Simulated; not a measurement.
One change: `CC(C)C(C)C(C)C` becomes `CC(C)C(C)C`.

PBE0-D4/def2-TZVP geometries, multiplicity 1. Each molecule was computed in one conformer, which needn't be the lowest.

```tsv
property	`CC(C)C(C)C(C)C`
HOMO energy (B3LYP/def2-TZVPP) / eV	-8.11
size of the dipole moment (B3LYP/def2-TZVPP) / D	0.18
HOMO energy (PBE/def2-TZVPP) / eV	-6.99
HOMO–LUMO gap (PBE0/def2-TZVPP) / eV	9.29
HOMO–LUMO gap (PBE/def2-TZVPP) / eV	7.20
size of the dipole moment (ωB97M-V/def2-TZVPP) / D	0.18
```

(1) Give the same properties after the change, and the shifts. (Best estimate.)

## Answers

(1) The calculation gave: 
```json
{"property": "HOMO energy (B3LYP/def2-TZVPP) / eV", "`CC(C)C(C)C`": "-8.40", "shift": "-0.29"}
{"property": "size of the dipole moment (B3LYP/def2-TZVPP) / D", "`CC(C)C(C)C`": "0.14", "shift": "-0.04"}
{"property": "HOMO energy (PBE/def2-TZVPP) / eV", "`CC(C)C(C)C`": "-7.25", "shift": "-0.26"}
{"property": "HOMO–LUMO gap (PBE0/def2-TZVPP) / eV", "`CC(C)C(C)C`": "9.67", "shift": "0.38"}
{"property": "HOMO–LUMO gap (PBE/def2-TZVPP) / eV", "`CC(C)C(C)C`": "7.55", "shift": "0.35"}
{"property": "size of the dipole moment (ωB97M-V/def2-TZVPP) / D", "`CC(C)C(C)C`": "0.14", "shift": "-0.04"}
```

With PBE0 the HOMO falls by 0.29 eV and the LUMO rises by 0.09 eV, so the gap widens by about 0.38 eV. PBE moves the HOMO by -0.26 eV and ωB97M-V by -0.31 eV. Dipoles are sizes alone; their direction can turn.

B3LYP here is the variant with VWN-RPA as its local correlation; programs differ in this.

Positive LUMOs are unbound, so they and the gaps depend on the basis.

Wall times of runs on species here (20 to 26 atoms): PBE0-D4/def2-TZVPP single point (2 runs), 2.1 to 2.9 s each; B97M-V/def2-TZVPP single point (2 runs), 3.4 to 4.3 s each; wB97M-V/def2-TZVPP single point (2 runs), 3.2 to 12 s each; PBE0-D4/def2-TZVP relaxation (2 runs), 7.5 to 24 s each. They ran on one NVIDIA H100 GPU, with 2 to 6 threads of AMD EPYC 7R13 (where recorded). Some hosts and some GPUs were shared with other jobs. The program was a development build.
